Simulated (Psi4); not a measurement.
# Si2H5Cl (SMILES [SiH3][SiH2]Cl): wB97M-V/cc-pVDZ

Aim: the vertical singlet–triplet gap of Si2H5Cl at wB97M-V/cc-pVDZ, from 2 runs. 

Program for the calculation: Psi4 1.11.

2 further runs of the same task are left out: 2 set aside as unsound or not needed.

**1. Starting point**

The species is Si2H5Cl (8 atoms), meant as a singlet with charge 0. As SMILES, `[SiH3][SiH2]Cl`. The shape is that of a PBE0-D4/def2-TZVP optimisation.

Bond lengths: Si1–Si2 2.338 Å, Si2–Cl3 2.065 Å, Si1–H4 1.488 Å, Si1–H5 1.486 Å, Si1–H6 1.486 Å, Si2–H7 1.485 Å, Si2–H8 1.485 Å. Some angles: Si1–Si2–Cl3 108.7°, Si1–Si2–H7 111.9°, Si1–Si2–H8 111.8°, Cl3–Si2–H7 107.7°, Cl3–Si2–H8 107.7°, Si2–Si1–H4 109.6°, Si2–Si1–H5 109.6°, Si2–Si1–H6 109.6°, H7–Si2–H8 108.8°, H4–Si1–H5 109.3°.

**2. A single-point energy at wB97M-V/cc-pVDZ**

The input, job.in:

```
memory 2.2 GB

molecule {
  0 1
  Si
  Si 1 r2
  Cl 2 r3 1 a3
  H 1 r4 2 a4 3 d4
  H 1 r5 4 a5 2 d5
  H 1 r6 5 a6 4 d6
  H 2 r7 3 a7 1 d7
  H 2 r8 7 a8 3 d8

  r2 = 2.337877
  r3 = 2.064511
  a3 = 108.68745
  r4 = 1.488032
  a4 = 109.60638
  d4 = -179.90149
  r5 = 1.485871
  a5 = 109.27714
  d5 = 120.06502
  r6 = 1.485873
  a6 = 109.49243
  d6 = -119.66988
  r7 = 1.484829
  a7 = 107.737
  d7 = -121.39253
  r8 = 1.484843
  a8 = 108.84859
  d8 = 116.56042
  symmetry c1
}

set basis cc-pVDZ
set reference rks
set puream true
set e_convergence 1e-09
set d_convergence 1e-08
set scf_type pk
set dft_radial_points 99
set dft_spherical_points 590

E, wfn = energy('wb97m-v', return_wfn=True)
print_variables()
```

Started as:

```console
psi4 -i job.in -o job.out -n 1
```

job.out:

```text
[...]
  Running in c1 symmetry.
[...]
  Nuclear repulsion =  191.508280446537668
[...]
  Multiplicity = 1
[...]
  Nalpha       = 25
  Nbeta        = 25
[...]
    Number of basis functions: 79
[...]
   @RKS iter   1: -1042.11436446646621   -4.44423e-01   2.14394e-03 ADIIS/DIIS
[...]
   @RKS iter  10: -1042.13726387477664   -8.64020e-12   8.83346e-09 DIIS
[...]
    Orbital Energies [Eh]
    ---------------------
    Doubly Occupied:
       1A   -101.871473     2A    -66.460308     3A    -66.426354
       4A     -9.639077     5A     -7.341470     6A     -7.335518
       7A     -7.335514     8A     -5.485820     9A     -5.456031
      10A     -3.801680    11A     -3.798203    12A     -3.798202
      13A     -3.769635    14A     -3.769382    15A     -3.769289
      16A     -0.947612    17A     -0.690293    18A     -0.623383
      19A     -0.488621    20A     -0.487316    21A     -0.454340
      22A     -0.447660    23A     -0.445192    24A     -0.407212
      25A     -0.374084
[...]
  @RKS Final Energy: -1042.13726387477664
   => Energetics <=
    Nuclear Repulsion Energy =            191.5082804465376682
    One-Electron Energy =               -1822.2067326604346817
    Two-Electron Energy =                 643.1757229442341668
    DFT Exchange-Correlation Energy =     -54.8203481059737072
    Empirical Dispersion Energy =           0.0000000000000000
    VV10 Nonlocal Energy =                  0.2058135008598732
    Total Energy =                      -1042.1372638747766359
[...]
 Multipole Moments:
 ------------------------------------------------------------------------------------
     Multipole            Electronic (a.u.)      Nuclear  (a.u.)        Total (a.u.)
 ------------------------------------------------------------------------------------
 L = 1.  Multiply by 2.5417464519 to convert [e a0] to [Debye]
 Dipole X            :          0.0021116           -0.0016957            0.0004159
 Dipole Y            :         -5.1919863            5.7064028            0.5144165
 Dipole Z            :          5.3335906           -5.6203767           -0.2867862
 Magnitude           :                                                    0.5889574
[...]
```

Run time: 2.1 min. Hardware: 1 thread of Intel Xeon Platinum 8488C (Sapphire Rapids), shared host; peak memory 1.5 GiB.

**3. The triplet**

The input, clh5si2.dat:

```
memory 2200 mb

molecule geom {
  0 3
  Si    -0.706500     0.881800    -0.390300
  Si     0.573400    -0.938800     0.325900
  Cl     2.431600    -0.252900     0.908000
  H     -2.053000     0.410100    -0.813000
  H     -0.034300     1.540700    -1.540000
  H     -0.854500     1.855700     0.722100
  H     -0.041800    -1.622800     1.491400
  H      0.777200    -1.930900    -0.759900
  units angstrom
  symmetry c1
}

set {
  reference            uks
  puream               true
  e_convergence        1e-09
  d_convergence        1e-08
  scf_type             pk
  dft_radial_points    99
  dft_spherical_points 590
  maxiter              100
}

e_tot = energy('wb97m-v/cc-pVDZ')
```

Started as:

```console
psi4 -i clh5si2.dat -o clh5si2.out -n 1
```

clh5si2.out:

```text
[...]
  Running in c1 symmetry.
[...]
  Nuclear repulsion =  191.508261788930213
[...]
  Multiplicity = 3
[...]
  Nalpha       = 26
  Nbeta        = 24
[...]
    Number of basis functions: 79
[...]
   @UKS iter   1: -1041.89033074766598   -2.20390e-01   1.83763e-03 ADIIS/DIIS
[...]
   @UKS iter  18: -1041.91227457134755   -3.41061e-12   5.26681e-09 DIIS
[...]
   @S^2 Observed:                2.003321474E+00
[...]
    Orbital Energies [Eh]
    ---------------------
    Alpha Occupied:
       1A   -101.880970     2A    -66.469802     3A    -66.463971
       4A     -9.649368     5A     -7.352086     6A     -7.348920
       7A     -7.344496     8A     -5.494286     9A     -5.488590
      10A     -3.812996    11A     -3.806448    12A     -3.806159
      13A     -3.805684    14A     -3.802497    15A     -3.799920
      16A     -0.961229    17A     -0.714936    18A     -0.636659
      19A     -0.506760    20A     -0.496541    21A     -0.474994
      22A     -0.464840    23A     -0.464067    24A     -0.415779
      25A     -0.405849    26A     -0.152167
    Alpha Virtual:
[...]
  @UKS Final Energy: -1041.91227457134755
   => Energetics <=
    Nuclear Repulsion Energy =            191.5082617889302128
    One-Electron Energy =               -1821.3807090574641734
    Two-Electron Energy =                 642.5383445654595107
    DFT Exchange-Correlation Energy =     -54.7833127809760327
    Empirical Dispersion Energy =           0.0000000000000000
    VV10 Nonlocal Energy =                  0.2051409127029646
    Total Energy =                      -1041.9122745713475524
[...]
 Multipole Moments:
 ------------------------------------------------------------------------------------
     Multipole            Electronic (a.u.)      Nuclear  (a.u.)        Total (a.u.)
 ------------------------------------------------------------------------------------
 L = 1.  Multiply by 2.5417464519 to convert [e a0] to [Debye]
 Dipole X            :          6.9955934           -7.4416977           -0.4461043
 Dipole Y            :         -0.6331087            0.8721677            0.2390590
 Dipole Z            :          2.6357840           -2.8305720           -0.1947880
 Magnitude           :                                                    0.5423104
[...]
```

Wall time 3.7 min (1 thread of Intel Xeon Platinum 8488C (Sapphire Rapids), shared host); peak memory 1.5 GiB.

**4. What came out**

At wB97M-V/cc-pVDZ:

| quantity | value |
| --- | --- |
| singlet: total energy | -1042.13726 Eh |
| singlet: dipole moment | 1.50 D |
| singlet: HOMO energy | -10.18 eV |
| singlet: LUMO energy | 1.57 eV |
| singlet: HOMO–LUMO gap | 11.74 eV |
| triplet: total energy | -1041.91227 Eh |
| triplet: dipole moment | 1.38 D |
| triplet: HOMO energy (highest over α and β) | -4.14 eV |
| triplet: ⟨S²⟩ | 2.003 |
| vertical energy of the triplet above the singlet | 6.122 eV |

**Reading.** At this shape the triplet lies 6.12 eV (591 kJ/mol) above the singlet.
